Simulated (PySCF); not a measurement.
A side-by-side comparison of computed properties.

First species: C5H7F.
Z-matrix (Å and degrees, PBE0-D3(BJ)/def2-SVP geometry), rows numbered from 1:
```
F 
C   1  1.3720
C   2  1.5451  1  115.93
C   3  1.5244  2   88.46  1  -121.96
C   4  1.4904  3  109.32  2    59.90
C   5  1.4965  4   61.51  3   -79.36
H   2  1.1016  1  107.90  3   127.41
H   3  1.0987  2  112.70  1   121.83
H   3  1.1014  2  114.89  1    -4.05
H   4  1.0919  3  125.59  2  -137.82
H   5  1.0956  4  120.23  6   109.88
H   5  1.0927  4  115.93  6  -105.24
H   6  1.0924  2  125.34  1   -97.59
```

Second species: C3H6O2S.
Bonds: C1–O2, O2–C3, C3–S4 (double), C3–O5, O5–C6. Hydrogens: H7, H8, H9 on C1; H10, H11, H12 on C6.

Levels: CAM-B3LYP/def2-SVPD for dipole moment, HOMO energy, LUMO energy, HOMO–LUMO gap, static isotropic polarisability and electronic spatial extent ⟨r²⟩ about the centre of nuclear charge; TDDFT CAM-B3LYP/def2-SVPD for lowest singlet excitation; PBE0-D3(BJ)/def2-SVP for rotational constant A and rotational constant C. Geometries: PBE0-D3(BJ)/def2-SVP. All species are isolated and taken at one optimised geometry, non-relativistic unless stated; the electronic structure was computed with PySCF and density fitting.

The conformers computed, where there is a choice (atom-mapped SMILES and torsion angles):
- `[CH3:1][O:2][C:3](=[S:4])[O:5][CH3:6]`: C1–O2–C3–S4 0°, O2–C3–O5–C6 0°

(1) Which has the higher S1 energy?

(2) Which has the higher dipole moment?

(3) Which has the higher LUMO energy?

(4) Which of the two has the higher HOMO energy, and by how much?

(5) Which of the two has the higher static isotropic polarisability, and by how much?

(6) Which of the two has the higher ⟨r²⟩, and by how much?

(7) Which of the two has the higher rotational constant A, and by how much?

(8) Which of the two has the higher HOMO–LUMO gap, and by how much?

Answers

(1) The first: 7.61 eV against 4.04 eV, a difference of 3.57 eV.

(2) The second: 4.21 D against 2.14 D, a difference of 2.07 D.

(3) The first: 1.42 eV against 0.39 eV, a difference of 1.03 eV.

(4) The second: -7.90 eV against -9.27 eV, a difference of 1.37 eV.

(5) The second: 69.6 au against 54.5 au, a difference of 15.1 au.

(6) The second: 754 bohr² against 483 bohr², a difference of 271 bohr².

(7) The first: 6.565 GHz against 3.938 GHz, a difference of 2.627 GHz.

(8) The first: 10.69 eV against 8.29 eV, a difference of 2.40 eV.

On the first: The 6 singlets span 7.61 to 8.68 eV, and their oscillator strengths add up to 0.09. The principal polarisabilities are 51.1, 54.4 and 57.9 au; their mean is the isotropic value.

On the second: The polarisability is 10.31 Å³ as a volume (1 au = 0.148185 Å³), or 1.24 au for each of the 56 electrons. The 6 singlets span 4.04 to 7.26 eV, and their oscillator strengths add up to 0.38.

Wall-clock times with 12 to 13 atoms in the input: TDDFT CAM-B3LYP/def2-SVPD (2 runs), 20 to 40 s each; PBE0-D3(BJ)/def2-SVP geometry optimisation (2 runs), 16 s to 1.8 min each. They ran on one thread of Intel Xeon 6975P-C (where recorded). The times give a sense of scale, and aren't a controlled comparison. Some hosts were shared with other jobs.
